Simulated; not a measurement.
`CCOC(F)F`. Total charge 0; spin multiplicity 1.

```xyz
12

C     1.6209    0.0124    0.7856
C     0.5077    0.2363   -0.2015
O    -0.6963   -0.2735    0.3666
C    -1.7533   -0.2562   -0.4695
F    -2.7479   -0.9291    0.1198
F    -2.1941    1.0143   -0.6801
H     1.4116    0.5296    1.7233
H     2.5592    0.3969    0.3811
H     1.7436   -1.0511    0.9973
H     0.7089   -0.2853   -1.1469
H     0.3833    1.3013   -0.4214
H    -1.5436   -0.6955   -1.4543
```

(1) List the harmonic frequencies (cm⁻¹, unscaled) at PBE0-D4/def2-TZVP. (Estimate.)

(2) Is this a minimum?

(3) Give the ideal-gas thermochemistry at 298.15 K and 1 bar (rigid rotor, harmonic oscillator; point group C1, symmetry number 1).

(4) And at 400, 500, 600, 800 and 1000 K?

## Answers

(1) The program gave: 64, 103, 203, 257, 371, 493, 558, 678, 821, 935, 1075, 1091, 1144, 1179, 1192, 1233, 1308, 1376, 1388, 1406, 1447, 1476, 1494, 1520, 3016, 3046, 3063, 3075, 3144, 3147.

(2) Yes, all 30 modes are real.

(3) Zero-point energy 247.1 kJ/mol; H(298) − E = 266.8 kJ/mol; entropy 340.4 J/(mol·K), of which translation 165.8, rotation 112.3, vibration 62.3; G(298) − E = 165.3 kJ/mol. Modes under 100 cm⁻¹ are hindered rotations or soft bends, so the harmonic entropy is rough.

(4) 
```tsv
T (K)	H − E (kJ/mol)	S (J/mol/K)	G − E (kJ/mol)
400	278.1	372.7	129.0
500	291.4	402.5	90.2
600	306.9	430.6	48.5
800	342.5	481.6	-42.8
1000	382.9	526.6	-143.7
```

Wall times of runs on this molecule (12 atoms): PBE0-D4/def2-TZVP relaxation, 26 s; PBE0-D4/def2-TZVP vibrational analysis, 3.2 min. They ran on 4 threads (processor not recorded). The program was a development build.
